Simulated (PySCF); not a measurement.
One of the candidates below gave these computed data.

All candidates are C4H8S.

* UV, first state: lowest singlet excitation: 5.29 eV (234 nm, f = 0.006) [TDDFT B3LYP/def2-SVPD]
* Polarisability: 71.9 au [B3LYP/def2-SVPD]
* UV, strongest line: among the 8 lowest singlet transitions: S2 at 5.48 eV (226 nm, f = 0.181) [TDDFT B3LYP/def2-SVPD]
* Triplet: lowest triplet excitation (Tamm–Dancoff): 3.88 eV [TDA B3LYP/def2-SVPD]
* Rotational structure: rotational constants A, B, C: 5.528, 3.151, 2.259 GHz [GFN2-xTB]
* Dipole: 1.31 D [B3LYP/def2-SVPD]

Gas-phase values; electronic properties from PySCF, density fitting. Levels stand in brackets. Isolated species at its GFN2-xTB geometry (one conformer only).

Question: Which candidate is it?
A. `CC[C@H]1CS1`
B. `CC1(C)CS1`
C. `C=CSCC`
D. `CC1CSC1`

Answer: C. It is `C=CSCC`. Numbering: `[CH2:1]=[CH:2][S:3][CH2:4][CH3:5]`. Its formula, C4H8S, gives 1 degree of unsaturation: 0 rings and 1 π bond in the structure found. The optimised geometry has point group C1 and is an asymmetric top.

The others, at the same levels:
- `CC1(C)CS1` fails: its computed lowest singlet excitation is 4.72 eV (263 nm, f = 0.000) (against 5.29 eV), lowest triplet excitation (Tamm–Dancoff) is 4.33 eV (against 3.88 eV) and strongest line among the 8 lowest singlet transitions is S7 at 7.23 eV (171 nm, f = 0.097) (against S2 at 5.48 eV).
- `CC1CSC1` fails: its computed lowest singlet excitation is 4.55 eV (272 nm, f = 0.000) (against 5.29 eV), lowest triplet excitation (Tamm–Dancoff) is 4.12 eV (against 3.88 eV) and strongest line among the 8 lowest singlet transitions is S7 at 6.87 eV (180 nm, f = 0.031) (against S2 at 5.48 eV).
- `CC[C@H]1CS1` fails: its computed lowest singlet excitation is 4.80 eV (258 nm, f = 0.000) (against 5.29 eV), lowest triplet excitation (Tamm–Dancoff) is 4.41 eV (against 3.88 eV) and strongest line among the 8 lowest singlet transitions is S3 at 6.04 eV (205 nm, f = 0.044) (against S2 at 5.48 eV).

Each candidate is one conformer, not necessarily the lowest. Dipoles, sizes and rotational constants follow the conformer. The torsions of the flexible species, by atom-mapped SMILES:
- `[CH2:1]=[CH:2][S:3][CH2:4][CH3:5]`: C1–C2–S3–C4 -3°, C2–S3–C4–C5 -78°
- `[CH3:1][CH2:2][C@H:3]1[CH2:4][S:5]1`: C1–C2–C3–C4 84°

Timing: 4 timed runs behind this (TDDFT B3LYP/def2-SVPD; inputs of 13 atoms) took 15 to 31 s of wall time each, on one thread of Arm Neoverse N1 or Arm Neoverse V2 (where recorded). Some hosts were shared with other jobs.
